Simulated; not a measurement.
Task: an active-space calculation of H5PSi, SMILES [SiH3]P, with the program's Python interface. Give the script and its output. Settings: Hartree-Fock, cc-pVDZ basis, multiplicity 1.

Contents of `h5psi.xyz`:
```text
7

Si   -0.64083   -0.36155   -0.39592
P     1.06131   -0.00912    1.00768
H    -1.82550   -0.60294    0.42634
H    -0.29892   -1.54433   -1.18463
H    -0.89051    0.76891   -1.29366
H     0.66468    1.26024    1.38712
H     1.92976    0.48879    0.05306
```

The script, `cas_h5psi.py`:
```python
import warnings

import dft as az

warnings.simplefilter("ignore", az.DeckWarning)

geometry = az.Crystal.molecule_from_extxyz("h5psi.xyz")

job = geometry.calculation()
job = job.basis(gaussian="cc-pVDZ").correlation(active_electrons=4, active_orbitals=4)
for method in [None]:
    summary = (job if method is None else job.correlation(method)).run(threads=1).report
    space = summary["configurations"]
    state = space["states"][0]
    print(method or "casscf", f"total {summary['free_energy_ev'] / 27.211386246:.6f} Ha, active-space state {state['energy']['hartree']:.6f} Ha, mean field {summary['reference_energy_ev'] / 27.211386246:.6f} Ha")
    print("  determinants", state["n_determinants"], " natural occupations", [round(n, 3) for n in space["natural_occupations"]])
print("effectively unpaired electrons, sum of min(n, 2 - n):", round(sum(min(n, 2 - n) for n in space["natural_occupations"]), 3))
```

```console
$ python cas_h5psi.py
casscf total -632.598420 Ha, active-space state -632.598420 Ha, mean field -632.570246 Ha
  determinants 36  natural occupations [1.983, 1.977, 0.021, 0.019]
effectively unpaired electrons, sum of min(n, 2 - n): 0.081
```

Notes:
- Total energies depend on the basis set; only differences at equal settings carry meaning.
- The geometry is a force-field or estimated start, not a minimum of this method, and the basis set is short of its limit. The active space starts as a window about the frontier orbitals and is then optimised, not chosen by chemistry.
- Run time: 2.8 s on 1 thread of Arm Neoverse V1, on a shared host, peak memory 0.17 GiB.
